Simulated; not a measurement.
Input (CCSD(T)/6-31G):

Input:
```yaml
crystal:
  periodic: [false, false, false]
  atoms:
    - {symbol: P, position_ang: [-0.00000000, -0.00000000, -0.99121818]}
    - {symbol: P, position_ang: [0.00000000, 0.00000000, 0.99121818]}
basis:
  gaussian:
    orbitals: 6-31G
total_charge: -1
magnetization: {spin_polarized: true, initial_magnetization: 1}
correlation: {method: ccsd_t, electrons: outside_noble_gas}
```

End of the output:

```
mean field evaluation 32: about -18541.1028 eV, gradient 8.9e-2 eV
mean field evaluation 64: about -18541.1084 eV, gradient 5.5e-5 eV
mean field evaluation 96: about -18541.2464 eV, gradient 1.1e-3 eV
mean field evaluation 128: about -18539.1023 eV, gradient 5.8e0 eV
mean field evaluation 160: about -18539.2615 eV, gradient 1.3e-3 eV
mean field evaluation 192: about -18538.9750 eV, gradient 5.6e0 eV
mean field evaluation 224: about -18538.1587 eV, gradient 3.8e-4 eV
mean field evaluation 256: about -18538.1812 eV, gradient 2.6e-4 eV
mean field evaluation 288: about -18537.8641 eV, gradient 2.0e-3 eV
mean field evaluation 320: about -18538.1567 eV, gradient 5.0e-2 eV
mean field evaluation 352: about -18537.8249 eV, gradient 2.0e0 eV
mean field evaluation 384: about -18539.2615 eV, gradient 9.5e-4 eV
mean field -18541.24644962 eV, -681.3782393154 hartree, gradient 1.4e-6 eV, S^2 1.152331; 11 other end points of the search recorded, 0 dependent functions left out
determinant -18541.24644962 eV, -681.3782393154 hartree, with singles and doubles -18544.42670016 eV, -681.4951113670 hartree
determinant -18539.26153666 eV, -681.3052951095 hartree, with singles and doubles -18541.66764843 eV, -681.3937180862 hartree
determinant -18538.18116503 eV, -681.2655921843 hartree, with singles and doubles -18540.93333489 eV, -681.3667325614 hartree
determinant -18538.15869422 eV, -681.2647663971 hartree, with singles and doubles -18540.98242099 eV, -681.3685364421 hartree
determinant -18538.15760676 eV, -681.2647264338 hartree, with singles and doubles -18541.00836222 eV, -681.3694897646 hartree
determinant -18537.86413715 eV, -681.2539416245 hartree, with singles and doubles -18540.40249135 eV, -681.3472244208 hartree
determinant -18541.10835737 eV, -681.3731645187 hartree, with singles and doubles -18544.42240360 eV, -681.4949534714 hartree
determinant -18541.24644962 eV, -681.3782393154 hartree, with singles and doubles -18544.43065027 eV, -681.4952565308 hartree
determinant -18541.10835737 eV, -681.3731645187 hartree, with singles and doubles -18544.42245534 eV, -681.4949553726 hartree
10 core orbitals not correlated
reference -18541.10835737 eV, -681.3731645187 hartree; 6, 5 occupied and 10, 11 virtual orbitals, 282 factors
second order -3.09349461 eV of doubles, -0.00000000 eV of singles
coupled cluster: 0.05 GiB planned
cycle   1  -3.31409692 eV  change    1.0e-6 eV  update   1.0e-6
coupled cluster: 0.05 GiB planned
perturbative correction -0.09978787 eV, -0.0036671364 hartree
Total energy: -18544.52224216 eV, -681.4986224706 hartree
```
